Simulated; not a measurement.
A made-up structure of C$_{3}$H$_{4}$N (charge -1), closed shell:

```xyz
8
angstrom
C -0.4985 1.7176 -0.1885
C -0.4440 0.3861 -0.0451
C -0.5007 -0.8882 0.0774
N 0.5690 -1.7396 0.4215
H -0.7502 0.2823 0.9644
H -0.7044 2.3869 0.6495
H 1.4966 -1.3933 0.1735
H 0.4529 -2.6755 0.0684
```

It is relaxed with PBE-D4/def2-SVPD and then PBE0-D4/def2-TZVPD. Atoms count as bonded within 1.22 times the sum of their covalent radii (H–H: 0.88 Å). The end point is not checked to be a true minimum.

(1) Does its bonding change? (A judgement: the text doesn't fix the answer.)

Results:

(1) The calculation gives: No: no bond forms or breaks.

Where it ends: The first stage lowers the energy by 1.96 eV in 22 steps. It ends as C₃H₄N ([CH][CH][C][NH2]), total charge -1:
```
8
angstrom
C 0.2068 1.1041 0.1569
C -0.7686 0.2455 0.5540
C -0.6080 -1.2239 0.4917
N 0.5833 -1.5307 0.0166
H -1.7466 0.5607 0.9485
H -0.1234 2.1532 0.2879
H 1.2095 -0.7461 -0.2362
H 0.8677 -2.4865 -0.0982
```

Labels in which every atom is bracketed show which atoms are joined, not bond orders.

For scale, one of the runs: PBE0-D4/def2-TZVPD relaxation, 184 basis functions, launched by `dft run in.yaml --threads 2 --pin off --events-out ev --progress --plain --max-ram 4352MiB`. The run took about 29 s on 2 CPU threads of an Arm Neoverse V2 (shared host).
